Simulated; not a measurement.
**Energy of Ru in a hypothetical β-Sn-type structure (space group No. 141) less that of hcp Ru, by level of theory**

No measured value is used here.

```
level (code)         value (meV/atom)
-------------------  ----------------
PBE                        ?
PBEsol                  1000
PBE-D3(BJ)               987
r²SCAN                   935
```

**Question.** Complete the blanks.

**Answer.** 
- PBE, value (meV/atom): 915

Each level is taken at its own relaxed cell. The program's density-functional and Hartree–Fock values are scalar-relativistic unless marked +SOC, with PAW data made under PBE.
